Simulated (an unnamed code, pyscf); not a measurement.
•HC=CH₂ (SMILES [CH]=C) -> •HC=CH₂ (SMILES [CH]=C), a hydrogen shift on the doublet surface that gives back the same radical, so that the reaction energy is zero by symmetry: C–H broken, C–H formed. PySCF, gas phase, ωB97X-D3(BJ)/def2-SVP geometries. Wave-function energies: unnamed code, frozen core, RHF or UHF references. In kcal/mol, from the reactant's lowest minimum found.

Cost: rough CPU time of the saddle's run relative to CCSD(T)/cc-pV(D+d)Z, from one job on a shared machine, with the HF step and its search for lower states.

| level | barrier | reaction energy | cost |
|---|---|---|---|
| ωB97M-D3(BJ)/def2-TZVP | 50.01 | 0.00 | – |
| PBE/def2-TZVP | 45.79 | 0.00 | – |
| CCSD(T)/cc-pV(D+d)Z | 53.19 | 0.00 | 1 |
| CCSDT(Q)/cc-pV(D+d)Z | [?] | 0.00 | 17 |
| CCSD(T)/cc-pV(T+d)Z | 51.30 | 0.00 | 5 |
| CCSD(T)/cc-pV(Q+d)Z | [?] | 0.00 | – |

Problem. What belongs in the gaps?

Solution. 
- CCSDT(Q)/cc-pV(D+d)Z, barrier: 53.32
- CCSD(T)/cc-pV(Q+d)Z, barrier: 50.78

In cc-pV(D+d)Z, going from CCSD(T) to CCSDT(Q) shifts the barrier by +0.13 and the reaction energy by 0.00 kcal/mol. With HF in the quadruple-zeta basis and the correlation energy extrapolated as X⁻³ from X = 3, 4, CCSD(T) gives 50.54 and 0.00; adding the double-zeta shift gives ΔE‡ = 50.67 and ΔE = 0.00 kcal/mol, without core correlation, relativity or geometry relaxation at these levels. One saddle was located; it need not be the lowest between these sides. A UHF reference is spin-contaminated (<S²> up to 0.96).
